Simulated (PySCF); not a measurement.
# One shape, several levels: MgHF (SMILES [F][MgH])

We compute a comparison of 6 runs (r2SCAN/STO-3G, wB97X-V/STO-3G, MP2/STO-3G, BCCD(T)/STO-3G, QCISD(T)/STO-3G, CCSD(T)/STO-3G) of MgHF. The job is set up through a Python script.

The results are computed with PySCF 2.14.0.

6 further runs of the same task are left out: 6 set aside as unsound or not needed.

## Step 1: The molecule

MgHF has 3 atoms, charge 0, and is taken as a singlet. SMILES: `[F][MgH]`. One bond was lengthened or shortened from a relaxed shape.

Bond lengths: F1–Mg2 2.107 Å, Mg2–H3 1.687 Å. Angles: F1–Mg2–H3 180.0°.

## Step 2: A single-point energy at r2SCAN/STO-3G (run 1)

input.xyz reads:

```xyz
3

F     -1.657207     0.957112    -0.810994
Mg     0.014500    -0.032400     0.004400
H      1.353200    -0.824800     0.657400
```

calc.py reads:

```python
from pyscf import gto, dft

molecule = gto.M(
    atom='input.xyz',
    verbose=4,
    basis='sto-3g',
    max_memory=1860,
    charge=0,
)

ks = dft.RKS(molecule)
ks.xc = 'r2scan'
ks.grids.level = 5
ks.conv_tol = 1e-10
ks.kernel()
if not ks.converged:
    ks = ks.newton().run(ks.mo_coeff, ks.mo_occ)

e_tot = ks.e_tot
print(f'total energy: {e_tot:.8f} hartree')
```

Launch:

```bash
$ OMP_NUM_THREADS=1 python calc.py
```

Output:

```text
PySCF version 2.14.0

[INPUT] num. atoms = 3
[INPUT] num. electrons = 22
[INPUT] charge = 0
[INPUT] spin (= nelec alpha-beta = 2S) = 0
[INPUT] symmetry False subgroup None
[INPUT] Mole.unit = angstrom
[INPUT] Symbol           X                Y                Z      unit          X                Y                Z       unit  Magmom
[INPUT]  1 F     -1.657207000000   0.957112000000  -0.810994000000 AA   -3.131667361712   1.808679550535  -1.532556548666 Bohr   0.0
[INPUT]  2 Mg     0.014500000000  -0.032400000000   0.004400000000 AA    0.027401028806  -0.061227126436   0.008314794948 Bohr   0.0
[INPUT]  3 H      1.353200000000  -0.824800000000   0.657400000000 AA    2.557177391761  -1.558646107541   1.242305954289 Bohr   0.0

[... 65 lines left out ...]
converged SCF energy = -296.424712354693
total energy: -296.42471235 hartree
```

Wall time 1.3 s (1 thread of AMD EPYC 9R45 (Zen 5), shared host); peak memory 0.17 GiB.

## Step 3: A single-point energy at wB97X-V/STO-3G (run 2)

input.py reads:

```python
from pyscf import gto, dft

mol = gto.M(
    atom='''
F     -3.131667     1.808680    -1.532557
Mg     0.027401    -0.061227     0.008315
H      2.557177    -1.558646     1.242306
''',
    basis='sto-3g',
    verbose=3,
    unit='bohr',
    spin=0,
    max_memory=1860,
)

mf = dft.RKS(mol)
mf.xc = 'wb97x-v'
mf.conv_tol = 1e-10
mf.nlcgrids.level = 1
mf.grids.level = 5
mf.kernel()
if not mf.converged:
    mf = mf.newton().run(mf.mo_coeff, mf.mo_occ)

energy = mf.e_tot
print('E(%s) = %.9f' % ('WB97X-V', energy))
```

Launch:

```bash
$ OMP_NUM_THREADS=1 python input.py
```

Output:

```text
converged SCF energy = -296.418062481287
E(WB97X-V) = -296.418062481
```

Wall time 5.4 s (1 thread of AMD EPYC 9R45 (Zen 5), shared host); peak memory 0.17 GiB.

## Step 4: A single-point energy at MP2/STO-3G (run 3)

input.py reads:

```python
from pyscf import gto, mp

molecule = gto.M(
    atom='''
F     -3.131667     1.808680    -1.532557
Mg     0.027401    -0.061227     0.008315
H      2.557177    -1.558646     1.242306
''',
    max_memory=1860,
    verbose=3,
    unit='bohr',
    charge=0,
    basis='sto-3g',
)

mf = molecule.RHF()
mf.conv_tol = 1e-10
mf.kernel()
if not mf.converged:
    mf = mf.newton().run(mf.mo_coeff, mf.mo_occ)

pt = mp.MP2(mf, frozen=2).run()
e_final = pt.e_tot
print('E(%s) = %.9f' % ('MP2', e_final))
```

Launch:

```bash
$ OMP_NUM_THREADS=1 python input.py
```

Output:

```text
converged SCF energy = -295.64452025318
E(RMP2) = -295.702133737422  E_corr = -0.057613484242314
E(SCS-RMP2) = -295.706726534008  E_corr = -0.0622062808282911
E(MP2) = -295.702133737
```

It took 0.36 s on 1 thread of AMD EPYC 9R45 (Zen 5), shared host; peak memory 0.12 GiB.

Runs 4 to 5 aren't shown in full; the table further down has their settings and results.

## Step 5: The energy at CCSD(T)/STO-3G (run 6)

calc.py reads:

```python
from pyscf import gto, cc

mol = gto.M(
    atom='F -1.657207 0.957112 -0.810994; Mg 0.014500 -0.032400 0.004400; H 1.353200 -0.824800 0.657400',
    verbose=3,
    charge=0,
    max_memory=1860,
    basis='sto-3g',
)

mf = mol.RHF()
mf.conv_tol = 1e-10
mf.kernel()
if not mf.converged:
    mf = mf.newton().run(mf.mo_coeff, mf.mo_occ)

mycc = cc.CCSD(mf, frozen=2)
mycc.kernel()
e_t = mycc.ccsd_t()
etot = mycc.e_tot + e_t
print('E(%s) = %.9f' % ('CCSD(T)', etot))
```

Launch:

```bash
$ OMP_NUM_THREADS=1 python calc.py
```

Output:

```text
converged SCF energy = -295.64452024866
E(CCSD) = -295.7193906784139  E_corr = -0.07487042975426991
CCSD(T) correction = -0.0034726522555323
E(CCSD(T)) = -295.722863331
```

Run time: 0.42 s. Hardware: 1 thread of AMD EPYC 9R45 (Zen 5), shared host; peak memory 0.12 GiB.

## Step 6: The series

| run | level | nlc grid | integration grid | energy (Eh) | dipole moment (D) of the reference | HOMO energy (eV) | LUMO energy (eV) | wall time |
| --- | --- | --- | --- | --- | --- | --- | --- | --- |
| 1 | r2SCAN/STO-3G | – | 5 | -296.424712 | 0.89 | 0.60 | 4.79 | 1.3 s |
| 2 | wB97X-V/STO-3G | 1 | 5 | -296.418062 | 0.99 | -3.52 | 7.99 | 5.4 s |
| 3 | MP2/STO-3G | – | – | -295.702134 | 1.58 | -6.00 | 9.58 | 0.36 s |
| 4 | BCCD(T)/STO-3G | – | – | -295.722552 | – | – | – | 0.6 s |
| 5 | QCISD(T)/STO-3G | – | – | -295.723432 | 1.58 | -6.00 | 9.58 | 0.38 s |
| 6 | CCSD(T)/STO-3G | – | – | -295.722863 | 1.58 | -6.00 | 9.58 | 0.42 s |

## Step 7: Results

| quantity | value |
| --- | --- |
| run 6: total energy | -295.72286 Eh |
| run 6: dipole moment (Hartree–Fock density) | 1.58 D |
| run 6: HOMO energy (Hartree–Fock orbitals) | -6.00 eV |
| run 6: LUMO energy (Hartree–Fock orbitals) | 9.58 eV |
| run 6: HOMO–LUMO gap (Hartree–Fock orbitals) | 15.59 eV |
| run 6: correlation energy (2 core orbitals frozen) | -78.3 mEh |
| run 6: (T) correction | -3.47 mEh |
| run 6: T1 diagnostic | 0.019 |

Totals of different functionals can't be ranked against each other. In runs 1, 2, 3, 4, 5, 6 the basis is minimal, so the values are rough. All runs together took 8.4 s, the longest 5.4 s.
